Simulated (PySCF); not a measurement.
Work out the structure from these simulated measurements.

Formula: C4H8O2.

| Property | Result |
| --- | --- |
| Dipole | 1.66 D [PBE0/pcSseg-1] |
| NMR, other nuclei | isotropic shieldings of nuclei other than C and H, by class: -83 (1 O), 125 (1 O) ppm [GIAO PBE0/pcSseg-1] |
| 13C NMR | chemical shifts (computed TMS as zero) by class: 182.5 (1 C), 36.4 (1 C), 21.7 (2 C) ppm [GIAO PBE0/pcSseg-1] |
| 1H NMR | chemical shifts (computed TMS as zero) by class: 5.97 (1 H), 2.56 (1 H), 1.25 (6 H) ppm [GIAO PBE0/pcSseg-1] |
| Rotational structure | rotational constants A, B, C: 5.038, 2.900, 2.386 GHz [GFN2-xTB] |

The electronic properties come from PySCF, for the isolated species, density fitting. Levels stand in brackets. One conformer (not necessarily the lowest) at the GFN2-xTB geometry, without solvent, vibrations or thermal averaging. NMR classes are plain means over equivalent atoms (diastereotopic ones count apart unless rotation or inversion swaps them), as if these changed places fast.

Question: Give a SMILES that accounts for the data.

Answer: Numbering: `[CH3:1][CH:2]([CH3:3])[C:4](=[O:5])[OH:6]`. Its formula, C4H8O2, gives 1 degree of unsaturation: 0 rings and 1 π bond in the structure found. 4 carbons fall into 3 classes; from least to most shielded: carboxylic acid carbon [C4] (182.5 ppm), sp3 carbon next to a carbonyl [C2] (36.4 ppm), methyl carbon [C1/C3] (21.7 ppm, 2 C, up to 3.2 ppm apart in this geometry). Hydrogen classes from least to most shielded: 1 H on an acid hydroxyl oxygen, O6 (5.97 ppm), 1 H on an sp3 carbon next to a carbonyl, C2 (2.56 ppm), 6 H on 2 methyl carbons, C1/C3 (1.25 ppm, a mean of values up to 0.8 ppm apart in this geometry). The other shieldings belong to: -83 ppm, acid carbonyl oxygen [O5]; 125 ppm, acid hydroxyl oxygen [O6]. The optimised geometry has point group C1 and is an asymmetric top. Structure: isobutyric acid (`CC(C)C(=O)O`). Computed isomers that give other values at the same levels: `CCC(=O)OC` (13C chemical shifts (computed TMS as zero) by class: 181.2 (1 C), 53.6 (1 C), 30.3 (1 C), 10.6 (1 C) ppm). The assignments are read from this structure; whether some other isomer fits the data as well wasn't checked.

The values belong to the conformer `[CH3:1][CH:2]([CH3:3])[C:4](=[O:5])[OH:6]`: C1–C2–C4–O5 34°, H–O6–C4–C2 -178°.

Of two timed runs behind this (PBE0/pcSseg-1 NMR shielding; inputs of 14 atoms), the shorter took 9.6 s of wall time and the longer 11 s, on one thread (processor not recorded).
